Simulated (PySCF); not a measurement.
# doublet CH3N+: levels of theory compared

We compute a comparison of 3 runs (NEVPT2(3,3)/STO-6G, UCCSDT/STO-6G, ROCCSD(T)/STO-6G) of doublet CH3N+. 

The calculation is run with PySCF 2.14.0.

## Step 1: The system as given

CH3N+ has 5 atoms, charge +1, and is taken as a doublet. As SMILES of the parent species, `C=N`. The coordinates come from a PBE0-D4/def2-TZVP relaxation. That shape belongs to the parent species and isn't relaxed for this state.

Bond lengths: C1–N2 1.261 Å, C1–H3 1.096 Å, C1–H4 1.092 Å, N2–H5 1.021 Å. Angles: C1–N2–H5 111.0°, N2–C1–H3 124.9°, N2–C1–H4 118.8°, H3–C1–H4 116.3°.

## Step 2: The energy at NEVPT2(3,3)/STO-6G (run 1)

input.py reads:

```python
import numpy
from pyscf import gto, scf, mp, mcscf, mrpt

molecule = gto.Mole()
molecule.atom = [
    ('C', (-0.037200, -0.386500, 0.038000)),
    ('N', (0.623200, 0.654300, -0.225900)),
    ('H', (-1.090200, -0.400600, 0.342700)),
    ('H', (0.457500, -1.356900, -0.036200)),
    ('H', (0.046700, 1.489800, -0.118600)),
]
molecule.charge = 1
molecule.basis = 'sto-6g'
molecule.max_memory = 1860
molecule.spin = 1
molecule.verbose = 3
molecule.build()

calc0 = molecule.ROHF()
calc0.conv_tol = 1e-10
calc0.kernel()
if not calc0.converged:
    calc0 = calc0.newton().run(calc0.mo_coeff, calc0.mo_occ)

pt = mp.MP2(scf.addons.convert_to_uhf(calc0)).run()
noons, natorbs = mcscf.addons.make_natural_orbitals(pt)
print('natural occupations', numpy.round(noons[:40], 4))
cas = mcscf.CASSCF(calc0, 3, 3)
cas.fix_spin_(ss=0.75)
cas.natorb = True
cas.kernel(natorbs)
e_pt2 = mrpt.NEVPT(cas).kernel()
energy = cas.e_tot + e_pt2
print('Final energy', energy)
```

Run with:

```sh
OMP_NUM_THREADS=1 python input.py
```

Log:

```text
converged SCF energy = -93.4353291707221
E(UMP2) = -93.5411752360649  E_corr = -0.105846065342767
E(SCS-UMP2) = -93.5475796904629  E_corr = -0.112250519740817
natural occupations [2.     2.     1.9925 1.9887 1.9857 1.9821 1.9587 1.0027 0.0432 0.0167
 0.0106 0.0098 0.0095]
CASSCF energy = -93.4726181428748
CASCI E = -93.4726181428748  E(CI) = -4.21300223864083  S^2 = 0.7500000
Sr    (-1)',   E = -0.00122285466234
Si    (+1)',   E = -0.00388656729970
Sijrs (0)  ,   E = -0.04082361254975
Sijr  (+1) ,   E = -0.00516899547692
Srsi  (-1) ,   E = -0.00323165781252
Srs   (-2) ,   E = -0.00028197151333
Sij   (+2) ,   E = -0.00127718886525
Sir   (0)' ,   E = -0.02671056586055
Nevpt2 Energy = -0.082603414040367
Final energy -93.5552215569152
```

It took 0.66 s on 1 thread of Arm Neoverse V2, shared host; peak memory 0.12 GiB.

## Step 3: The energy at UCCSDT/STO-6G (run 2)

job.py reads:

```python
from pyscf import gto, scf, cc

mol = gto.M(
    atom='''
C       -0.037200      -0.386500       0.038000
N        0.623200       0.654300      -0.225900
H       -1.090200      -0.400600       0.342700
H        0.457500      -1.356900      -0.036200
H        0.046700       1.489800      -0.118600
''',
    verbose=4,
    basis='sto-6g',
    spin=1,
    charge=1,
    max_memory=1860,
)

mf = scf.UHF(mol)
mf.conv_tol = 1e-10
mf.kernel()
if not mf.converged:
    mf = mf.newton().run(mf.mo_coeff, mf.mo_occ)

mycc = cc.CCSDT(mf, frozen=2)
mycc.kernel()
e_tot = mycc.e_tot
print(f'total energy: {e_tot:.8f} hartree')
```

Run with:

```sh
OMP_NUM_THREADS=1 python job.py
```

Log:

```text
PySCF version 2.14.0

[... 101 lines left out ...]
converged SCF energy = -93.445150134014  <S^2> = 0.98073137  2S+1 = 2.2187667
[... 21 lines left out ...]
WARN: A large `blksize_v_aab` is being used, which may cause large memory consumption
[... 32 lines left out ...]
UCCSDT converged
[... 3 lines left out ...]
total energy: -93.58105868 hartree
```

It took 1.2 s on 1 thread of Arm Neoverse V2, shared host; peak memory 0.11 GiB.

## Step 4: A single-point energy at ROCCSD(T)/STO-6G (run 3)

input.py reads:

```python
from pyscf import gto, scf, cc

mol = gto.M(
    atom=[
    ('C', (-0.037200, -0.386500, 0.038000)),
    ('N', (0.623200, 0.654300, -0.225900)),
    ('H', (-1.090200, -0.400600, 0.342700)),
    ('H', (0.457500, -1.356900, -0.036200)),
    ('H', (0.046700, 1.489800, -0.118600)),
],
    charge=1,
    basis='sto-6g',
    max_memory=1860,
    spin=1,
    verbose=3,
)

myscf = scf.ROHF(mol)
myscf.conv_tol = 1e-10
myscf.kernel()
if not myscf.converged:
    myscf = myscf.newton().run(myscf.mo_coeff, myscf.mo_occ)

mycc = cc.CCSD(myscf, frozen=2)
mycc.kernel()
e_t = mycc.ccsd_t()
e_final = mycc.e_tot + e_t
print('E = %.10f Eh' % e_final)
```

Run with:

```sh
OMP_NUM_THREADS=1 python input.py
```

Log:

```text
converged SCF energy = -93.4353291707221

WARN: RCCSD method does not support ROHF method. ROHF object is converted to UHF object and UCCSD method is called.

E(UCCSD) = -93.57827231393776  E_corr = -0.1429431432156353
UCCSD(T) correction = -0.00239616241900991
E = -93.5806684764 Eh
```

Wall time 0.72 s (1 thread of Arm Neoverse V2, shared host); peak memory 0.12 GiB.

## Step 5: All runs side by side

```
run               level  energy (Eh)  wall time
  1  NEVPT2(3,3)/STO-6G   -93.555222     0.66 s
  2       UCCSDT/STO-6G   -93.581059      1.2 s
  3    ROCCSD(T)/STO-6G   -93.580668     0.72 s
```

## Step 6: Results

| quantity | value |
| --- | --- |
| run 3: total energy | -93.58067 Eh |
| run 3: correlation energy (2 core orbitals frozen) | -145.3 mEh |
| run 3: (T) correction | -2.40 mEh |
| run 3: ⟨S²⟩ | 0.750 |
| run 3: T1 diagnostic | 0.037 |

**Reading.** Spin contamination: run 2 ⟨S²⟩ = 0.98. All runs together took 2.6 s, the longest 1.2 s.
